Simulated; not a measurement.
Born–Oppenheimer molecular dynamics of ClH + H4N (7 atoms, charge 1, multiplicity 1). It starts from a relaxed structure.

Theory: UKS B3LYP/def2-SVP.

```
ensemble        : NVT, Langevin thermostat
time step       : 1 fs
steps asked     : 150
set temperature : 1500 K
friction        : 0.02 /fs
seed            : 568687
```

Frames 10 fs apart, positions in Å, forces in eV/Å.

Velocities at 0.0 fs (Å/ps):

```
N -1.42 -9.71 -2.59
H -59.07 3.79 14.51
H 31.36 13.71 4.08
H 42.17 -81.45 47.83
H -14.67 26.17 -20.45
Cl 2.05 4.96 -0.66
H -52.08 -1.79 13.24
```

```xyz
7
Properties=species:S:1:pos:R:3:forces:R:3 time_fs=0.0 energy_less_start_eV=0.000 T=1286
N -0.111 -0.032 -0.995 -0.01 0.00 0.00
H -0.470 0.880 -1.312 0.00 0.00 0.00
H -0.065 -0.048 0.057 0.01 0.00 0.00
H 0.827 -0.189 -1.391 0.00 0.00 0.00
H -0.744 -0.778 -1.318 0.00 0.00 0.00
Cl -0.238 -0.224 2.242 0.00 0.00 0.00
H 0.800 0.391 2.717 0.00 0.00 0.00
7
Properties=species:S:1:pos:R:3:forces:R:3 time_fs=10.0 energy_less_start_eV=0.125 T=712
N -0.057 -0.092 -1.015 -2.01 0.29 0.58
H -0.266 0.868 -1.353 0.00 -0.36 0.09
H -0.037 -0.117 0.032 -0.07 0.23 0.16
H 0.828 -0.385 -1.333 1.92 -0.54 -0.84
H -0.772 -0.775 -1.344 0.21 0.43 0.04
Cl -0.239 -0.194 2.248 0.94 0.78 0.88
H 0.651 0.546 2.957 -0.99 -0.83 -0.92
7
Properties=species:S:1:pos:R:3:forces:R:3 time_fs=20.0 energy_less_start_eV=0.107 T=1117
N 0.019 -0.083 -1.012 -1.38 0.71 -0.59
H -0.088 0.866 -1.456 0.21 -0.69 0.50
H -0.070 -0.015 0.040 -0.24 -0.03 -0.28
H 0.939 -0.445 -1.208 0.93 -0.33 -0.34
H -0.696 -0.707 -1.472 0.54 0.39 0.74
Cl -0.228 -0.177 2.234 0.57 0.55 0.77
H 0.559 0.579 3.012 -0.64 -0.61 -0.80
7
Properties=species:S:1:pos:R:3:forces:R:3 time_fs=30.0 energy_less_start_eV=0.190 T=1254
N 0.132 -0.050 -1.057 -1.96 1.23 -1.91
H 0.210 0.899 -1.542 -0.19 -1.32 0.17
H 0.065 0.218 -0.057 0.06 -0.77 0.59
H 0.944 -0.605 -1.317 0.56 -0.29 0.29
H -0.754 -0.571 -1.423 1.55 1.12 0.90
Cl -0.218 -0.156 2.188 -0.16 -0.13 -0.12
H 0.513 0.613 2.920 0.14 0.16 0.08
7
Properties=species:S:1:pos:R:3:forces:R:3 time_fs=40.0 energy_less_start_eV=0.339 T=1219
N 0.223 -0.049 -1.103 -0.36 -2.25 -1.65
H 0.472 0.843 -1.648 -0.44 -1.44 0.85
H 0.322 0.001 -0.087 0.24 0.72 1.02
H 0.818 -0.926 -1.371 -0.83 1.98 0.07
H -0.790 -0.392 -1.220 1.36 1.00 -0.28
Cl -0.211 -0.185 2.133 -1.21 -1.42 -1.03
H 0.501 0.629 2.733 1.23 1.41 1.01
7
Properties=species:S:1:pos:R:3:forces:R:3 time_fs=50.0 energy_less_start_eV=0.461 T=1561
N 0.317 -0.120 -1.135 -0.59 3.23 -3.47
H 0.742 0.697 -1.784 -0.84 -2.33 1.31
H 0.570 0.203 -0.198 -0.23 -0.67 1.03
H 0.685 -1.038 -1.444 -0.04 0.20 0.39
H -0.743 -0.025 -1.326 1.64 -0.51 0.71
Cl -0.174 -0.216 2.061 -0.98 -1.66 -1.09
H 0.398 0.722 2.619 1.04 1.74 1.13
7
Properties=species:S:1:pos:R:3:forces:R:3 time_fs=60.0 energy_less_start_eV=0.308 T=1238
N 0.419 -0.152 -1.206 -0.60 -1.52 -1.75
H 0.923 0.398 -1.980 -0.74 -0.46 1.57
H 0.706 -0.077 -0.235 0.93 0.87 1.00
H 0.594 -1.195 -1.395 -0.66 1.41 -0.10
H -0.619 0.055 -1.126 1.03 -0.29 -0.71
Cl -0.116 -0.214 1.965 -0.27 -0.91 -0.48
H 0.239 0.858 2.534 0.31 0.90 0.47
7
Properties=species:S:1:pos:R:3:forces:R:3 time_fs=70.0 energy_less_start_eV=0.445 T=1211
N 0.486 -0.181 -1.246 -0.04 0.23 -3.12
H 1.060 0.423 -2.004 -1.74 -1.62 1.68
H 1.012 -0.058 -0.362 -0.41 -0.56 0.32
H 0.377 -1.221 -1.613 0.61 2.27 1.09
H -0.510 0.203 -1.140 1.53 -0.33 -0.02
Cl -0.070 -0.200 1.886 0.02 -0.04 0.03
H 0.202 0.841 2.604 0.02 0.05 0.02
7
Properties=species:S:1:pos:R:3:forces:R:3 time_fs=80.0 energy_less_start_eV=0.471 T=1569
N 0.515 -0.126 -1.262 2.18 -1.41 -1.32
H 1.271 0.102 -2.061 -2.06 -0.03 2.08
H 0.959 -0.026 -0.294 -0.28 -0.44 -0.92
H 0.258 -1.178 -1.476 0.06 2.38 0.83
H -0.286 0.534 -1.205 0.09 -0.46 -0.67
Cl -0.028 -0.182 1.875 -0.08 0.37 0.58
H -0.078 0.737 2.822 0.10 -0.41 -0.58
7
Properties=species:S:1:pos:R:3:forces:R:3 time_fs=90.0 energy_less_start_eV=0.978 T=1819
N 0.520 -0.140 -1.288 3.57 -3.65 -2.30
H 1.391 -0.321 -2.052 -2.71 0.05 2.39
H 0.991 -0.159 -0.337 -0.97 1.47 -0.60
H -0.113 -0.988 -1.264 0.66 0.71 -0.33
H 0.025 0.591 -1.773 -0.62 1.53 0.80
Cl 0.035 -0.150 1.906 -1.30 1.44 1.59
H -0.696 0.753 2.702 1.36 -1.55 -1.55
7
Properties=species:S:1:pos:R:3:forces:R:3 time_fs=100.0 energy_less_start_eV=1.236 T=1227
N 0.565 -0.182 -1.410 1.13 -1.92 -0.75
H 1.272 -0.867 -2.058 -2.06 2.45 2.61
H 0.809 0.317 -0.550 1.90 -0.91 1.23
H -0.277 -0.655 -1.035 -0.06 -0.34 -0.81
H 0.324 0.685 -1.844 -0.91 0.66 -2.11
Cl 0.073 -0.104 1.929 -2.42 1.92 0.25
H -1.056 0.772 2.154 2.42 -1.87 -0.42
7
Properties=species:S:1:pos:R:3:forces:R:3 time_fs=110.0 energy_less_start_eV=0.981 T=1422
N 0.615 -0.145 -1.468 3.80 -4.88 -1.37
H 1.373 -1.023 -1.783 -2.59 2.83 0.64
H 1.166 0.208 -0.672 -1.01 0.75 0.46
H -0.249 -0.659 -1.329 -0.55 -0.05 1.13
H 0.473 0.400 -2.298 0.32 1.31 -0.69
Cl 0.107 -0.058 1.994 -1.34 0.81 -0.70
H -1.035 0.605 1.679 1.36 -0.78 0.54
```

Of the whole run (150 fs, mean temperature of the second half 1386 K): A run of 0.15 ps of so small a system gives no equilibrium averages. Limits of this set-up: the dipole of an ion depends on the origin.

Time of the run: 3.8 min on 1 thread of Arm Neoverse V2, on a shared host, peak memory 0.22 GiB.
